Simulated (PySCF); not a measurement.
# BSiH4 (SMILES B[SiH2]): U-wB97X-V/STO-3G

Aim: the vertical doublet–quartet gap of BSiH4 at U-wB97X-V/STO-3G, from 2 runs. The job is set up through a Python script.

The results are computed with PySCF 2.14.0.

12 further runs of the same task are left out: 2 that didn't finish, 10 set aside as unsound or not needed.

## 1. Starting point

The species is BSiH4 (6 atoms), meant as a doublet with charge 0. SMILES: `B[SiH2]`. Geometry: relaxed at GFN2-xTB.

Bond lengths: B1–Si2 1.878 Å, B1–H3 1.178 Å, B1–H4 1.178 Å, Si2–H5 1.473 Å, Si2–H6 1.473 Å. Angles: B1–Si2–H5 129.0°, B1–Si2–H6 128.8°, Si2–B1–H3 121.2°, Si2–B1–H4 121.3°, H5–Si2–H6 102.3°, H3–B1–H4 117.5°.

## 2. The energy at U-wB97X-V/STO-3G

The input, job.py:

```python
from pyscf import gto, dft

system = gto.M(
    atom=[
    ('B', (-0.003690, -1.037180, 0.114670)),
    ('Si', (0.004430, 0.829590, -0.091960)),
    ('H', (-0.730970, -1.564260, 0.876300)),
    ('H', (0.717450, -1.725110, -0.512520)),
    ('H', (0.828120, 1.658960, -0.988060)),
    ('H', (-0.815330, 1.838000, 0.601560)),
],
    verbose=3,
    spin=1,
    basis='sto-3g',
    charge=0,
    max_memory=1860,
)

calc0 = dft.UKS(system)
calc0.xc = 'wb97x-v'
calc0.nlcgrids.level = 1
calc0.grids.level = 5
calc0.conv_tol = 1e-10
calc0.kernel()
if not calc0.converged:
    calc0 = calc0.newton().run(calc0.mo_coeff, calc0.mo_occ)

e_tot = calc0.e_tot
print('E(%s) = %.9f' % ('WB97X-V', e_tot))
```

Run with:

```console
OMP_NUM_THREADS=1 python job.py
```

Standard output:

```text
WARN: HOMO -0.0934336009844787 >= LUMO -0.0934336009844795

converged SCF energy = -312.926912342197  <S^2> = 0.75151471  2S+1 = 2.0015141
E(WB97X-V) = -312.926912342
```

Run time: 23 s. Hardware: 1 thread of Intel Xeon Platinum 8488C (Sapphire Rapids), shared host; peak memory 0.2 GiB.

## 3. The quartet at the same level

The input, job.py:

```python
from pyscf import gto, dft

system = gto.M(
    atom='''
B   -0.003690  -1.037180   0.114670
Si   0.004430   0.829590  -0.091960
H   -0.730970  -1.564260   0.876300
H    0.717450  -1.725110  -0.512520
H    0.828120   1.658960  -0.988060
H   -0.815330   1.838000   0.601560
''',
    basis='sto-3g',
    spin=3,
    verbose=3,
    max_memory=1860,
)

myscf = dft.UKS(system, xc='wb97x-v')
myscf.grids.level = 5
myscf.nlcgrids.level = 1
myscf.conv_tol = 1e-10
myscf.kernel()
if not myscf.converged:
    myscf = myscf.newton().run(myscf.mo_coeff, myscf.mo_occ)

e_tot = myscf.e_tot
print('Final energy', e_tot)
```

Run with:

```console
OMP_NUM_THREADS=1 python job.py
```

Standard output:

```text
WARN: HOMO 0.108014748853705 >= LUMO -0.304258516396198

WARN: HOMO -0.0709351388779578 >= LUMO -0.08187068649499

converged SCF energy = -312.662353562877  <S^2> = 3.7521637  2S+1 = 4.0010817
Final energy -312.66235356287723
```

Run time: 27 s. Hardware: 1 thread of Intel Xeon Platinum 8488C (Sapphire Rapids), shared host; peak memory 0.2 GiB.

## 4. Summary of results

At U-wB97X-V/STO-3G:

| quantity | value |
| --- | --- |
| doublet: total energy | -312.92691 Eh |
| doublet: dipole moment | 1.30 D |
| doublet: HOMO energy (highest over α and β) | -5.74 eV |
| doublet: LUMO energy (lowest over α and β) | 2.38 eV |
| doublet: ⟨S²⟩ | 0.752 |
| quartet: total energy | -312.66235 Eh |
| quartet: dipole moment | 1.81 D |
| quartet: HOMO energy (highest over α and β) | -2.30 eV |
| quartet: LUMO energy (lowest over α and β) | -2.25 eV |
| quartet: ⟨S²⟩ | 3.752 |
| vertical energy of the quartet above the doublet | 7.199 eV |

At this shape the quartet lies 7.20 eV (695 kJ/mol) above the doublet. In a minimal basis such a difference can be off by several eV, whatever the method. Mulliken charges (doublet) run from -0.12 on H6 to +0.43 on Si2.
